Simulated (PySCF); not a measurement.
These 3 structures share the formula C2H3NS. The calculation used PySCF, PBE0-D3(BJ)/def2-SVP geometry optimisation, gas phase. Energies are electronic, without zero-point or thermal terms, for one conformer each. No frequencies were run at this level. Point groups hold within 0.08 Å.

Question: Order them by energy at this level, lowest first, and give relative energies in kcal/mol.
A. `CN=C=S` (methylisothiocyanate)
B. `CSC#N` (methyl thiocyanate)
C. `[N:1]#[C:2][CH2:3][SH:4]` with C2–C3–S4–H -65° (2-sulfanylacetonitrile)

Answer: A (0.0), C (12.1), B (14.6).

As drawn, the lowest has cumulated double bonds, a C=N bond and a C=S bond, which the highest lacks; the highest has a C≡N group, which the lowest lacks. Neighbours under 2.5 kcal/mol apart (N#CCS and CSC#N) can change places with a better method, another conformer or zero-point energy.

```json
{"SMILES": "CN=C=S", "E (Eh)": "-530.43515", "E rel (kcal/mol)": "0.0", "dipole (D)": "3.93", "point group": "C3v", "A, B, C (MHz)": "157335, 2433, 2433"}
{"SMILES": "N#CCS", "E (Eh)": "-530.41593", "E rel (kcal/mol)": "12.1", "dipole (D)": "3.12", "point group": "–", "A, B, C (MHz)": "23197, 3088, 2815"}
{"SMILES": "CSC#N", "E (Eh)": "-530.41195", "E rel (kcal/mol)": "14.6", "dipole (D)": "4.08", "point group": "Cs", "A, B, C (MHz)": "16079, 4097, 3336"}
```

How do the relative energies change in single points at PBE0/pcSseg-1 (no added dispersion term) on the same geometries?

```json
{"SMILES": "CN=C=S", "PBE0-D3(BJ)/def2-SVP (kcal/mol)": "0.0", "PBE0/pcSseg-1 (kcal/mol)": "0.0", "shift": "0.0"}
{"SMILES": "N#CCS", "PBE0-D3(BJ)/def2-SVP (kcal/mol)": "12.1", "PBE0/pcSseg-1 (kcal/mol)": "9.3", "shift": "-2.8"}
{"SMILES": "CSC#N", "PBE0-D3(BJ)/def2-SVP (kcal/mol)": "14.6", "PBE0/pcSseg-1 (kcal/mol)": "11.3", "shift": "-3.3"}
```

Each column counts from its own lowest isomer. The order is unchanged; the largest shift is 3.3 kcal/mol.

Wall times with 7 atoms in the input: PBE0/pcSseg-1 NMR shielding (3 runs), 3.6 to 5.5 s each; PBE0-D3(BJ)/def2-SVP geometry optimisation (3 runs), 7.5 to 22 s each. They ran on one thread of Intel Xeon Platinum 8375C (where recorded). Each time covers all that its run computed. Some hosts were shared with other jobs.
